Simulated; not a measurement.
Born–Oppenheimer molecular dynamics of H$_{4}$OSi (6 atoms, charge 0, multiplicity 1). It starts at the highest image of a converged band. Of that band: Beside the main top the profile has a ripple of under 15 meV (maxima at images 1, 4), which may be a very shallow well or noise. Neighbouring images differ by up to 2.1 eV, so the band resolves the path poorly. A vibrational analysis at the climbing image gives one clearly imaginary mode, 1476i cm⁻¹: a first-order saddle point.

Level of theory: RKS B3LYP-D4/def2-SVP.

- ensemble: NVE (velocity Verlet)
- time step: 0.5 fs
- steps asked: 200
- starting velocities drawn for: 300 K
- seed: 3856

First frame:

```xyz
6
Properties=species:S:1:pos:R:3
Si 0.160 0.043 -0.345
O 0.677 0.192 1.515
H 0.594 -0.662 1.974
H 1.515 0.009 0.550
H -0.715 1.246 -0.542
H -0.810 -1.110 -0.332
```

(1) How far do the bonds stretch over the last three quarters of this one trajectory? (Pairs bonded in most of those frames.)

Results:

(1) 
```csv
bond,mean (Å),spread (Å),shortest,longest
Si1–O2,1.717,0.121,1.52,1.88
Si1–H4,1.586,0.169,1.28,1.88
Si1–H5,1.537,0.073,1.40,1.69
Si1–H6,1.553,0.083,1.38,1.71
O2–H3,0.975,0.014,0.95,1.01
```

Mean temperature of the second half: 3368 K. The conserved energy stayed within 1.2 meV per atom of its start (net change 0.013 meV per atom), so the integration is sound. The kinetic energy rose, since the run started high on the potential surface and went downhill. A run of 0.1 ps of so small a system gives no equilibrium averages. The orbitals stay closed-shell, which can raise the energy where a bond breaks towards radicals; this wasn't checked here.

The run took 4.3 min on 1 thread of AMD EPYC 7R43 64-Core Processor (Zen 3) (shared host), peak memory 0.11 GiB.
